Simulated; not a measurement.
Born–Oppenheimer molecular dynamics of C₃H₅NS (10 atoms, charge 0, multiplicity 1). It starts at the highest image of a converged band. Of that band: The profile has 2 maxima (images 1, 4) with wells between them (image 2): this band takes more than one step, which may be the mechanism or a detour left from its start path. Neighbouring images differ by up to 1.9 eV, so the band resolves the path poorly. A vibrational analysis at the climbing image gives one clearly imaginary mode, 961i cm⁻¹: a first-order saddle point.

Method: UKS PBE0/def2-SVP.

```json
{"ensemble": "NVE (velocity Verlet)", "time step": "0.5 fs", "steps asked": "200", "starting velocities drawn for": "300 K", "seed": "7841"}
```

Frames 2.5 fs apart, positions in Å.

Velocities at 40.0 fs (Å/ps):

```
N 0.94 -5.46 2.19
C 3.01 2.18 -2.17
C -4.24 1.60 -1.31
S -3.47 1.04 -0.54
C 7.32 4.17 -2.23
H 0.42 -18.89 17.90
H -19.75 1.12 15.26
H -0.13 -6.27 -20.03
H 16.00 21.40 8.26
H 28.32 -49.56 33.36
```

```xyz
10
Properties=species:S:1:pos:R:3 time_fs=40.0 energy_less_start_eV=-0.170 T=465
N -1.627 0.180 0.181
C -0.279 0.014 0.163
C 0.492 -1.117 0.636
S 1.972 -0.254 0.195
C 0.698 0.964 -0.233
H -2.278 -0.567 0.192
H -1.929 1.033 -0.230
H 0.323 -2.183 0.509
H 0.856 1.988 0.030
H 2.453 -0.755 -1.026
10
Properties=species:S:1:pos:R:3 time_fs=42.5 energy_less_start_eV=-0.121 T=418
N -1.623 0.168 0.187
C -0.271 0.017 0.159
C 0.480 -1.111 0.630
S 1.964 -0.251 0.194
C 0.717 0.971 -0.240
H -2.276 -0.626 0.239
H -1.990 1.043 -0.197
H 0.325 -2.196 0.458
H 0.892 2.045 0.052
H 2.506 -0.868 -0.936
10
Properties=species:S:1:pos:R:3 time_fs=45.0 energy_less_start_eV=-0.067 T=365
N -1.620 0.157 0.192
C -0.265 0.016 0.159
C 0.465 -1.105 0.620
S 1.956 -0.247 0.194
C 0.740 0.978 -0.248
H -2.236 -0.657 0.290
H -2.048 1.022 -0.157
H 0.332 -2.180 0.409
H 0.911 2.049 0.060
H 2.523 -0.955 -0.850
10
Properties=species:S:1:pos:R:3 time_fs=47.5 energy_less_start_eV=-0.010 T=310
N -1.617 0.149 0.196
C -0.261 0.017 0.161
C 0.450 -1.099 0.606
S 1.950 -0.243 0.197
C 0.762 0.982 -0.257
H -2.167 -0.661 0.344
H -2.090 0.968 -0.111
H 0.336 -2.146 0.365
H 0.916 1.996 0.053
H 2.509 -1.016 -0.792
10
Properties=species:S:1:pos:R:3 time_fs=50.0 energy_less_start_eV=0.011 T=290
N -1.610 0.142 0.200
C -0.260 0.023 0.161
C 0.438 -1.094 0.590
S 1.946 -0.239 0.203
C 0.780 0.975 -0.268
H -2.120 -0.698 0.412
H -2.137 0.942 -0.084
H 0.326 -2.136 0.324
H 0.926 1.981 0.054
H 2.470 -1.053 -0.778
10
Properties=species:S:1:pos:R:3 time_fs=52.5 energy_less_start_eV=0.004 T=297
N -1.602 0.134 0.204
C -0.261 0.037 0.160
C 0.431 -1.090 0.573
S 1.943 -0.234 0.212
C 0.792 0.958 -0.281
H -2.087 -0.736 0.489
H -2.179 0.938 -0.072
H 0.302 -2.149 0.288
H 0.945 2.014 0.063
H 2.414 -1.060 -0.805
10
Properties=species:S:1:pos:R:3 time_fs=55.0 energy_less_start_eV=-0.041 T=340
N -1.598 0.125 0.209
C -0.262 0.056 0.157
C 0.427 -1.091 0.555
S 1.943 -0.232 0.222
C 0.798 0.942 -0.292
H -2.042 -0.717 0.555
H -2.182 0.906 -0.058
H 0.271 -2.146 0.265
H 0.961 2.009 0.051
H 2.346 -1.028 -0.855
10
Properties=species:S:1:pos:R:3 time_fs=57.5 energy_less_start_eV=-0.035 T=335
N -1.598 0.117 0.214
C -0.262 0.075 0.151
C 0.425 -1.095 0.538
S 1.944 -0.231 0.233
C 0.799 0.931 -0.302
H -2.011 -0.683 0.622
H -2.169 0.875 -0.049
H 0.239 -2.125 0.256
H 0.966 1.950 0.011
H 2.279 -0.957 -0.907
10
Properties=species:S:1:pos:R:3 time_fs=60.0 energy_less_start_eV=0.005 T=296
N -1.597 0.110 0.218
C -0.259 0.089 0.145
C 0.424 -1.097 0.524
S 1.947 -0.233 0.242
C 0.794 0.923 -0.311
H -2.015 -0.678 0.709
H -2.179 0.890 -0.057
H 0.209 -2.120 0.248
H 0.972 1.928 -0.035
H 2.230 -0.858 -0.951
10
Properties=species:S:1:pos:R:3 time_fs=62.5 energy_less_start_eV=0.033 T=269
N -1.599 0.106 0.222
C -0.255 0.094 0.139
C 0.423 -1.095 0.512
S 1.952 -0.237 0.251
C 0.785 0.916 -0.320
H -2.023 -0.650 0.784
H -2.183 0.904 -0.062
H 0.188 -2.136 0.240
H 0.979 1.982 -0.074
H 2.217 -0.750 -0.986
10
Properties=species:S:1:pos:R:3 time_fs=65.0 energy_less_start_eV=0.012 T=290
N -1.606 0.105 0.226
C -0.252 0.089 0.134
C 0.422 -1.091 0.504
S 1.957 -0.244 0.258
C 0.774 0.921 -0.326
H -2.016 -0.578 0.828
H -2.162 0.888 -0.050
H 0.184 -2.137 0.240
H 0.968 2.019 -0.124
H 2.249 -0.647 -1.019
10
Properties=species:S:1:pos:R:3 time_fs=67.5 energy_less_start_eV=-0.056 T=355
N -1.612 0.108 0.227
C -0.254 0.076 0.130
C 0.423 -1.089 0.499
S 1.962 -0.252 0.263
C 0.763 0.938 -0.331
H -2.022 -0.519 0.881
H -2.151 0.897 -0.040
H 0.201 -2.119 0.250
H 0.934 1.999 -0.183
H 2.320 -0.557 -1.042
```

Of the whole run (100 fs, mean temperature of the second half 319 K): The conserved energy stayed within 0.17 meV per atom of its start (net change 0.11 meV per atom), so the integration is sound. A run of 0.1 ps of so small a system gives no equilibrium averages. The orbitals stay closed-shell, which can raise the energy where a bond breaks towards radicals; this wasn't checked here.

Time of the run: 6.5 min on 2 threads of Intel(R) Xeon(R) 6975P-C (Granite Rapids) (shared host), peak memory 0.32 GiB.
